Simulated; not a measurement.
The input, for the program:

```yaml
crystal:
  periodic: [false, false, false]
  atoms:
    - {symbol: Ge, position_ang: [0.000000, 0.000000, 0.000000]}
    - {symbol: C, position_ang: [0.000000, 0.000000, 6.613000]}
basis:
  gaussian: {orbitals: cc-pVDZ}
total_charge: 1
magnetization: {spin_polarized: false, initial_magnetization: 3}
correlation: {method: fic_mrcisd_q, electrons: outside_noble_gas, active_space: {window: {electrons: 5, orbitals: 5}}}
```

```sh
$ dft run in.yaml --threads 1 --pin off --events-out ev --progress --plain --max-ram 2393MiB
```

(1) Roughly how long does this take on 1 thread of Arm Neoverse V2, shared host, and how much host memory?

```
462 factors; integrals over basis functions are off by at most 1.9e-4 eV
mean field evaluation 1: about -57476.5233 eV, gradient 2.1e1 eV
mean field evaluation 2: about -57476.5589 eV, gradient 2.1e1 eV
mean field evaluation 4: about -57464.6512 eV, gradient 2.3e1 eV
mean field evaluation 8: about -57477.4473 eV, gradient 2.2e1 eV
mean field evaluation 16: about -57489.4033 eV, gradient 4.4e-6 eV
mean field evaluation 32: about -57489.4371 eV, gradient 8.3e-2 eV
mean field evaluation 64: about -57489.4336 eV, gradient 6.0e-1 eV
mean field evaluation 96: about -57489.4002 eV, gradient 8.4e-7 eV
mean field evaluation 128: about -57488.3485 eV, gradient 9.3e0 eV
mean field evaluation 160: about -57489.4327 eV, gradient 4.6e-2 eV
mean field evaluation 192: about -57489.4173 eV, gradient 1.6e-1 eV
mean field evaluation 224: about -57489.4340 eV, gradient 1.2e-2 eV
mean field evaluation 256: about -57489.4325 eV, gradient 2.0e-2 eV
mean field evaluation 288: about -57489.4301 eV, gradient 1.7e-1 eV
mean field evaluation 320: about -57489.4308 eV, gradient 8.6e-5 eV
mean field evaluation 352: about -57481.2628 eV, gradient 1.1e1 eV
mean field evaluation 384: about -57486.0437 eV, gradient 5.2e-1 eV
mean field evaluation 416: about -57489.4333 eV, gradient 2.2e-6 eV
mean field evaluation 448: about -57489.4033 eV, gradient 9.6e-6 eV
mean field -57489.43393192 eV, -2112.6977292600 hartree, gradient 7.6e-6 eV, S^2 3.750000; 24 other end points of the search recorded, 0 dependent functions left out
reference -57489.43393192 eV, -2112.6977292600 hartree; 20, 17 occupied and 21, 24 virtual orbitals, 462 factors
state -57489.93898419 eV, -2112.7162895887 hartree
contracted CI cycle   1: correlation 0.00000000 eV, 0.0000000000 hartree, residual 1.13e1 eV
contracted CI cycle   2: correlation -2.78796997 eV, -0.1024560067 hartree, residual 1.67e0 eV
contracted CI cycle   3: correlation -2.85207497 eV, -0.1048118221 hartree, residual 2.63e-1 eV
contracted CI cycle   4: correlation -2.85385647 eV, -0.1048772910 hartree, residual 4.61e-2 eV
contracted CI cycle   5: correlation -2.85391019 eV, -0.1048792651 hartree, residual 8.18e-3 eV
contracted CI cycle   6: correlation -2.85391147 eV, -0.1048793122 hartree, residual 1.30e-3 eV
contracted CI cycle   7: correlation -2.85391151 eV, -0.1048793135 hartree, residual 2.45e-4 eV
state -57489.93898419 eV, -2112.7162895887 hartree; corrected -57493.00768931 eV, -2112.8290624218 hartree
Total energy: -57493.00768931 eV, -2112.8290624218 hartree
```

Natural occupations: 1.9547 1.0000 1.0000 1.0000 0.0453.

For the same geometry and basis full CI lies 62.8 meV higher.

Answers

(1) 12 s wall and 0.19 GiB.
